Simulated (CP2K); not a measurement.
# PBE/DZVP-MOLOPT-SR-GTH (core potential) run of BH3 (borane)

Aim: the energy change on altering one bond length of BH3 (borane) at PBE/DZVP-MOLOPT-SR-GTH (core potential), from 2 runs. 

Program for the calculation: CP2K 2026.2.

## 1. The structure to begin with

The species is BH3 (4 atoms), meant as a singlet with charge 0. SMILES: `B`. Geometry: relaxed at PBE0-D4/def2-TZVP.

Bond lengths: B1–H2 1.193 Å, B1–H3 1.193 Å, B1–H4 1.193 Å. Angles: H2–B1–H3 120.0°, H2–B1–H4 120.0°, H3–B1–H4 120.0°.

## 2. The energy at PBE/DZVP-MOLOPT-SR-GTH (core potential)

molecule.xyz

```xyz
4

B      0.013900    -0.015100    -0.005100
H      0.982200     0.381700     0.568800
H     -0.276200    -1.171800     0.043000
H     -0.664400     0.744900    -0.626900
```

calc.inp

```
&GLOBAL
    PROJECT_NAME calc
    RUN_TYPE ENERGY
    PRINT_LEVEL MEDIUM
&END GLOBAL
&FORCE_EVAL
    METHOD Quickstep
    &DFT
        BASIS_SET_FILE_NAME BASIS_MOLOPT
        POTENTIAL_FILE_NAME GTH_POTENTIALS
        # Quickstep
        &QS
            METHOD GPW
            EPS_DEFAULT 1.0E-10
        &END QS
        &MGRID
            CUTOFF 400
            REL_CUTOFF 50
            NGRIDS 4
        &END MGRID
        # isolated system
        &POISSON
            PERIODIC NONE
            POISSON_SOLVER WAVELET
        &END POISSON
        # self-consistent field
        &SCF
            SCF_GUESS ATOMIC
            EPS_SCF 1.0E-06
            MAX_SCF 80
            ADDED_MOS 3
            &DIAGONALIZATION
                ALGORITHM STANDARD
            &END DIAGONALIZATION
            &MIXING
                METHOD BROYDEN_MIXING
                ALPHA 0.3
                NBUFFER 4
            &END MIXING
        &END SCF
        # exchange and correlation
        &XC
            &XC_FUNCTIONAL PBE
            &END XC_FUNCTIONAL
        &END XC
        &PRINT
            &MOMENTS
                PERIODIC F
                REFERENCE COM
                MAX_MOMENT 1
            &END MOMENTS
            &MO ON
                ENERGIES T
                OCCUPATION_NUMBERS T
                NDIGITS 6
                &EACH
                    QS_SCF 0
                &END EACH
                ADD_LAST NUMERIC
            &END MO
            &HIRSHFELD OFF
            &END HIRSHFELD
        &END PRINT
    &END DFT
    # structure
    &SUBSYS
        # box in angstrom
        &CELL
            ABC 11.9 11.9 11.9
            PERIODIC NONE
        &END CELL
        &TOPOLOGY
            COORD_FILE_NAME molecule.xyz
            COORD_FILE_FORMAT XYZ
            &CENTER_COORDINATES
            &END CENTER_COORDINATES
        &END TOPOLOGY
        &KIND B
            BASIS_SET DZVP-MOLOPT-SR-GTH-q3
            POTENTIAL GTH-PBE-q3
        &END KIND
        &KIND H
            BASIS_SET DZVP-MOLOPT-SR-GTH-q1
            POTENTIAL GTH-PBE-q1
        &END KIND
    &END SUBSYS
&END FORCE_EVAL
```

Launch:

```sh
$ OMP_NUM_THREADS=1 cp2k.psmp -i calc.inp > calc.out 2>&1
```

The program printed (excerpt; [...] marks lines left out):

```text
CP2K| version string:                                       CP2K version 2026.2
[...]
 GLOBAL| Method name                                                        CP2K
[...]
 GLOBAL| Run type                                                         ENERGY
[...]
 DFT| Spin restricted Kohn-Sham (RKS) calculation                            RKS
 DFT| Multiplicity                                                             1
[...]
 DFT| Charge                                                                   0
[...]
 FUNCTIONAL| PBE:
 QS| Method:                                                                 GPW
[...]
 QS| Density cutoff [a.u.]:                                                200.0
[...]
 QS| Relative density cutoff [a.u.]:                                        25.0
[...]
                             - Atoms:                                          4
[...]
                             - Spherical basis functions:                     28
[...]
 Number of electrons:                                                          6
[...]
     1 NoMix/Diag. 0.30E+00    8.1     1.31769648        -4.0650312051 -4.07E+00
[...]
    18 Broy./Diag. 0.30E+00    4.8     0.00000066        -4.5457273541  7.67E-06
  *** SCF run converged in    18 steps ***
[...]
  Overlap energy of the core charge distribution:               0.00000473776599
  Self energy of the core charge distribution:                -10.29086086030319
  Core Hamiltonian energy:                                      3.45389407719831
  Hartree energy:                                               4.37376801580120
  Exchange-correlation energy:                                 -2.08253332459005
  Total energy:                                                -4.54572735412775
[...]
                     Mulliken Population Analysis
 #  Atom  Element  Kind  Atomic population                           Net charge
       1     B        1          3.215747                             -0.215747
       2     H        2          0.928082                              0.071918
       3     H        2          0.928082                              0.071918
       4     H        2          0.928089                              0.071911
 # Total charge                              6.000000                  0.000000
[...]
  Dipole moment [Debye]
    X=  0.6627416E-04 Y= -0.1974412E-04 Z= -0.1313140E-03  Total=      0.0001484
 ENERGY| Total FORCE_EVAL ( QS ) energy [hartree]             -4.545727354127751
[...]
```

It took 1.8 min on 1 thread of Intel Xeon Platinum 8259CL at 2.50GHz (Skylake/Cascade Lake), shared host; peak memory 1.7 GiB.

## 3. The distorted shape at the same level

qs.inp

```
&FORCE_EVAL
  METHOD Quickstep
  &DFT
    BASIS_SET_FILE_NAME BASIS_MOLOPT
    POTENTIAL_FILE_NAME GTH_POTENTIALS
    CHARGE 0
    MULTIPLICITY 1
    &QS
      METHOD GPW
      EPS_DEFAULT 1.0E-10
    &END QS
    &MGRID
      CUTOFF 400
      REL_CUTOFF 50
      NGRIDS 4
    &END MGRID
    &POISSON
      PERIODIC NONE
      POISSON_SOLVER WAVELET
    &END POISSON
    &SCF
      SCF_GUESS ATOMIC
      EPS_SCF 1.0E-06
      MAX_SCF 150
      ADDED_MOS 3
      &DIAGONALIZATION
        ALGORITHM STANDARD
      &END DIAGONALIZATION
      &MIXING
        METHOD DIRECT_P_MIXING
        ALPHA 0.4
      &END MIXING
    &END SCF
    &XC
      &XC_FUNCTIONAL PBE
      &END XC_FUNCTIONAL
    &END XC
    &PRINT
      &MOMENTS
        PERIODIC F
        REFERENCE COM
        MAX_MOMENT 1
      &END MOMENTS
      &MO ON
        ENERGIES T
        OCCUPATION_NUMBERS T
        NDIGITS 6
        &EACH
          QS_SCF 0
        &END EACH
        ADD_LAST NUMERIC
      &END MO
      &HIRSHFELD OFF
      &END HIRSHFELD
    &END PRINT
  &END DFT
  &SUBSYS
    &CELL
      ABC [angstrom] 12.5 12.5 12.5
      PERIODIC NONE
    &END CELL
    &COORD
      B      6.105000     6.737506     6.273950
      H      7.073300     7.134306     6.847850
      H      5.669860     5.002494     6.346098
      H      5.426700     7.497506     5.652150
    &END COORD
    &KIND B
      BASIS_SET DZVP-MOLOPT-SR-GTH-q3
      POTENTIAL GTH-PBE-q3
    &END KIND
    &KIND H
      BASIS_SET DZVP-MOLOPT-SR-GTH-q1
      POTENTIAL GTH-PBE-q1
    &END KIND
  &END SUBSYS
&END FORCE_EVAL
&GLOBAL
  PROJECT qs
  RUN_TYPE ENERGY
  PRINT_LEVEL MEDIUM
&END GLOBAL
```

Launch:

```sh
$ OMP_NUM_THREADS=1 cp2k.psmp -i qs.inp -o qs.out
```

The program printed (excerpt; [...] marks lines left out):

```text
CP2K| version string:                                       CP2K version 2026.2
[...]
 GLOBAL| Method name                                                        CP2K
[...]
 GLOBAL| Run type                                                         ENERGY
[...]
 DFT| Spin restricted Kohn-Sham (RKS) calculation                            RKS
 DFT| Multiplicity                                                             1
[...]
 DFT| Charge                                                                   0
[...]
 FUNCTIONAL| PBE:
 QS| Method:                                                                 GPW
[...]
 QS| Density cutoff [a.u.]:                                                200.0
[...]
 QS| Relative density cutoff [a.u.]:                                        25.0
[...]
                             - Atoms:                                          4
[...]
                             - Spherical basis functions:                     28
[...]
 Number of electrons:                                                          6
[...]
     1 P_Mix/Diag. 0.40E+00    7.4     1.10079834        -4.0099737056 -4.01E+00
[...]
    12 DIIS/Diag.  0.22E-06    5.6     0.00000035        -4.4752469444 -4.59E-12
  *** SCF run converged in    12 steps ***
[...]
  Overlap energy of the core charge distribution:               0.00000315903246
  Self energy of the core charge distribution:                -10.29086086030319
  Core Hamiltonian energy:                                      3.22334075738139
  Hartree energy:                                               4.56864941651661
  Exchange-correlation energy:                                 -1.97637941701717
  Total energy:                                                -4.47524694438991
[...]
                     Mulliken Population Analysis
 #  Atom  Element  Kind  Atomic population                           Net charge
       1     B        1          3.346948                             -0.346948
       2     H        2          0.912410                              0.087590
       3     H        2          0.828223                              0.171777
       4     H        2          0.912419                              0.087581
 # Total charge                              6.000000                  0.000000
[...]
  Dipole moment [Debye]
    X=  0.7025944E-01 Y=  0.2800036E+00 Z= -0.1172567E-01  Total=      0.2889220
 ENERGY| Total FORCE_EVAL ( QS ) energy [hartree]             -4.475246944389911
[...]
```

Run time: 80 s. Hardware: 1 thread of Intel Xeon Platinum 8259CL at 2.50GHz (Skylake/Cascade Lake), shared host; peak memory 1.4 GiB.

## 4. What came out

Level: PBE/DZVP-MOLOPT-SR-GTH (core potential).

| quantity | value |
| --- | --- |
| first shape: total energy | -4.54573 Eh |
| first shape: dipole moment | 0.00 D |
| first shape: HOMO energy | -8.41 eV |
| first shape: LUMO energy | -2.84 eV |
| first shape: HOMO–LUMO gap | 5.57 eV |
| distorted shape: total energy | -4.47525 Eh |
| distorted shape: dipole moment | 0.29 D |
| distorted shape: HOMO energy | -6.95 eV |
| distorted shape: LUMO energy | -3.03 eV |
| distorted shape: HOMO–LUMO gap | 3.92 eV |
| energy change with the B1–H3 bond stretched from 1.193 to 1.790 Å | 1.918 eV |

What this shows: One bond (distorted shape) is far stretched, which a spin-restricted single reference describes badly; a broken-symmetry solution may lie lower. With the B1–H3 bond stretched from 1.193 to 1.790 Å the energy rises by 1.92 eV (185 kJ/mol). The first shape isn't relaxed at this level, so the change isn't measured from a minimum. 
